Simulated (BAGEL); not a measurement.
# C3N2 (SMILES N#C[C]C#N): UHF/STO-3G (density fitting with qzvpp-jkfit)

What is the vertical electron affinity of C3N2 at UHF/STO-3G (density fitting with qzvpp-jkfit)? 

The results are computed with BAGEL 1.2.2.

3 further runs of the same task are left out: 1 that didn't finish, 2 set aside as unsound or not needed.

## 1. Starting point

C3N2 has 5 atoms, charge 0, and is taken as a triplet. SMILES: `N#C[C]C#N`. Geometry: relaxed at GFN2-xTB.

Bond lengths: N1–C2 1.174 Å, C2–C3 1.306 Å, C3–C4 1.306 Å, C4–N5 1.175 Å. Angles: N1–C2–C3 179.6°, C2–C3–C4 178.1°, C3–C4–N5 179.7°.

## 2. The energy at UHF/STO-3G (density fitting with qzvpp-jkfit)

Input file input.json:

```json
{ "bagel": [

{
  "title": "molecule",
  "basis": "sto-3g",
  "df_basis": "qzvpp-jkfit",
  "angstrom": true,
  "geometry": [
    { "atom": "N", "xyz": [       1.532090,      -0.692390,       1.823170 ] },
    { "atom": "C", "xyz": [       0.795650,      -0.360720,       0.970750 ] },
    { "atom": "C", "xyz": [      -0.020320,       0.001870,       0.017360 ] },
    { "atom": "C", "xyz": [      -0.802850,       0.361180,      -0.964270 ] },
    { "atom": "N", "xyz": [      -1.504560,       0.690070,      -1.847020 ] }
  ]
},

{
  "title": "uhf",
  "charge": 0,
  "nopen": 2
},

{
  "title": "print",
  "file": "orbitals.molden",
  "orbitals": true
}

]}
```

Run with:

```sh
$ BAGEL_NUM_THREADS=1 BAGEL input.json > input.out
```

The program printed:

```text
* using 1 threads per process

  ===============================================================
  ===============================================================

  *** Geometry ***

  { "atom" : "N", "xyz" : [      2.895230,     -1.308427,      3.445292 ] },
  { "atom" : "C", "xyz" : [      1.503561,     -0.681662,      1.834452 ] },
  { "atom" : "C", "xyz" : [     -0.038399,      0.003534,      0.032806 ] },
  { "atom" : "C", "xyz" : [     -1.517167,      0.682531,     -1.822206 ] },
  { "atom" : "N", "xyz" : [     -2.843206,      1.304043,     -3.490362 ] },

  Number of auxiliary basis functions:      379

  Since a DF basis is specified, we compute 2- and 3-index integrals:
    o Being stored without compression. Storage requirement is 0.002 GB

  Number of basis functions:       25
  Number of electrons      :       32

    * METHOD: MOLECULE                             0.08

  *** Open-shell HF ***

  === Nuclear Repulsion ===
   109.2045055531

      * DIIS with orbital gradients will be used.

  === UHF iteration (sto-3g) ===
      0       -219.27458187          0.07265331           0.02
      1       -219.32311087          0.07370213           0.02
      2       -219.36223361          0.07131695           0.02
      3       -219.56104901          0.00189289           0.02
      4       -219.57670196          0.00115439           0.02
      5       -219.58194392          0.00121938           0.02
      6       -219.57683947          0.00124101           0.02
      7       -219.59710321          0.00070755           0.02
      8       -219.59841479          0.00020222           0.02
      9       -219.59850530          0.00003767           0.02
     10       -219.59851779          0.00001087           0.02
     11       -219.59851768          0.00000337           0.02
     12       -219.59851787          0.00000085           0.02
     13       -219.59851789          0.00000036           0.02
     14       -219.59851789          0.00000021           0.02
     15       -219.59851789          0.00000006           0.02
     16       -219.59851789          0.00000003           0.02
     17       -219.59851789          0.00000001           0.02
    * SCF iteration converged.

    * S^2 (UHF) is 2.8324

    * Permanent dipole moment:
           (    0.019876,    -0.001809,    -0.016409) a.u.

    * METHOD: UHF                                  0.34

    * METHOD: PRINT                                0.00

  ===============================================================
```

Wall time 0.58 s (1 thread of Arm Neoverse V2, shared host); peak memory 0.082 GiB.

## 3. The doublet anion, same level

Input file input.json:

```json
{ "bagel" : [

{
  "title" : "molecule",
  "basis" : "sto-3g",
  "df_basis" : "qzvpp-jkfit",
  "angstrom" : true,
  "geometry" : [
    { "atom" : "N", "xyz" : [    1.532090,   -0.692390,    1.823170 ] },
    { "atom" : "C", "xyz" : [    0.795650,   -0.360720,    0.970750 ] },
    { "atom" : "C", "xyz" : [   -0.020320,    0.001870,    0.017360 ] },
    { "atom" : "C", "xyz" : [   -0.802850,    0.361180,   -0.964270 ] },
    { "atom" : "N", "xyz" : [   -1.504560,    0.690070,   -1.847020 ] }
  ]
},
{
  "title" : "uhf",
  "charge" : -1,
  "nopen" : 1
},
{
  "title" : "print",
  "file" : "orbitals.molden",
  "orbitals" : true
}

]}
```

Run with:

```sh
$ BAGEL_NUM_THREADS=1 BAGEL input.json > input.out
```

The program printed:

```text
* using 1 threads per process

  ===============================================================
  ===============================================================

  *** Geometry ***

  { "atom" : "N", "xyz" : [      2.895230,     -1.308427,      3.445292 ] },
  { "atom" : "C", "xyz" : [      1.503561,     -0.681662,      1.834452 ] },
  { "atom" : "C", "xyz" : [     -0.038399,      0.003534,      0.032806 ] },
  { "atom" : "C", "xyz" : [     -1.517167,      0.682531,     -1.822206 ] },
  { "atom" : "N", "xyz" : [     -2.843206,      1.304043,     -3.490362 ] },

  Number of auxiliary basis functions:      379

  Since a DF basis is specified, we compute 2- and 3-index integrals:
    o Being stored without compression. Storage requirement is 0.002 GB

  Number of basis functions:       25
  Number of electrons      :       32

    * METHOD: MOLECULE                             0.08

  *** Open-shell HF ***

  === Nuclear Repulsion ===
   109.2045055531

      * DIIS with orbital gradients will be used.

  === UHF iteration (sto-3g) ===
      0       -219.26213787          0.06406359           0.02
      1       -219.29937946          0.06355553           0.02
      2       -219.33011989          0.05724400           0.02
      3       -219.45792813          0.00219640           0.02
      4       -219.46325550          0.00132435           0.02
      5       -219.46588666          0.00104527           0.02
      6       -219.46878171          0.00055601           0.02
      7       -219.46956420          0.00015917           0.02
      8       -219.46967137          0.00008099           0.02
      9       -219.46970559          0.00005264           0.02
     10       -219.46974629          0.00002312           0.02
     11       -219.46976242          0.00000812           0.02
     12       -219.46976516          0.00000526           0.02
     13       -219.46976711          0.00000121           0.02
     14       -219.46976720          0.00000070           0.02
     15       -219.46976721          0.00000028           0.02
     16       -219.46976721          0.00000012           0.02
     17       -219.46976721          0.00000005           0.02
     18       -219.46976721          0.00000004           0.02
     19       -219.46976721          0.00000004           0.02
     20       -219.46976721          0.00000004           0.02
     21       -219.46976721          0.00000004           0.02
     22       -219.46976721          0.00000004           0.02
     23       -219.46976721          0.00000004           0.02
     24       -219.46976721          0.00000004           0.02
     25       -219.46976721          0.00000004           0.02
     26       -219.46976721          0.00000004           0.02
     27       -219.46976721          0.00000004           0.02
     28       -219.46976721          0.00000004           0.02
     29       -219.46976721          0.00000004           0.02
     30       -219.46976721          0.00000004           0.02
     31       -219.46976721          0.00000004           0.02
     32       -219.46976721          0.00000004           0.02
     33       -219.46976721          0.00000004           0.02
     34       -219.46976721          0.00000004           0.02
     35       -219.46976721          0.00000004           0.02
     36       -219.46976721          0.00000005           0.02
     37       -219.46976721          0.00000004           0.02
     38       -219.46976721          0.00000005           0.02
     39       -219.46976721          0.00000009           0.02
     40       -219.46976721          0.00000008           0.02
     41       -219.46976721          0.00000007           0.02
     42       -219.46976721          0.00000004           0.02
     43       -219.46976721          0.00000004           0.02
     44       -219.46976721          0.00000004           0.02
     45       -219.46976722          0.00000006           0.02
     46       -219.46976722          0.00000024           0.02
     47       -219.46976722          0.00000004           0.02
     48       -219.46976722          0.00000004           0.02
     49       -219.46976722          0.00000004           0.02
     50       -219.46976722          0.00000003           0.02
     51       -219.46976722          0.00000012           0.02
     52       -219.46976722          0.00000004           0.02
     53       -219.46976722          0.00000005           0.02
     54       -219.46976722          0.00000011           0.02
     55       -219.46976722          0.00000015           0.02
     56       -219.46976722          0.00000003           0.02
     57       -219.46976722          0.00000008           0.02
     58       -219.46976722          0.00000032           0.02
     59       -219.46976722          0.00000009           0.02
     60       -219.46976722          0.00000002           0.02
     61       -219.46976722          0.00000003           0.02
     62       -219.46976722          0.00000001           0.02
    * SCF iteration converged.

    * S^2 (UHF) is 1.0613

    * Permanent dipole moment:
           (    0.006984,    -0.000320,    -0.008270) a.u.

    * METHOD: UHF                                  1.11

    * METHOD: PRINT                                0.00

  ===============================================================
```

Wall time 1.4 s (1 thread of Arm Neoverse V2, shared host); peak memory 0.082 GiB.

## 4. What came out

At UHF/STO-3G (density fitting with qzvpp-jkfit):

| quantity | value |
| --- | --- |
| triplet C3N2: total energy | -219.59852 Eh |
| triplet C3N2: dipole moment | 0.07 D |
| triplet C3N2: ⟨S²⟩ | 2.832 |
| doublet anion: total energy | -219.46977 Eh |
| doublet anion: ⟨S²⟩ | 1.061 |
| vertical electron affinity (to the doublet anion) | -3.503 eV |

What this shows: The anion lies 3.50 eV (338 kJ/mol) above the neutral: the electron isn't bound at this level, and such a value depends on the basis. Without diffuse functions anions come out too high. Hartree–Fock misses the correlation that binds many anions. In a minimal basis such a difference can be off by several eV, whatever the method. ⟨S²⟩ (triplet C3N2) is 2.83 where a pure triplet has 2.00: the reference is spin-contaminated. ⟨S²⟩ (doublet anion) is 1.06 where a pure doublet has 0.75: the reference is spin-contaminated.
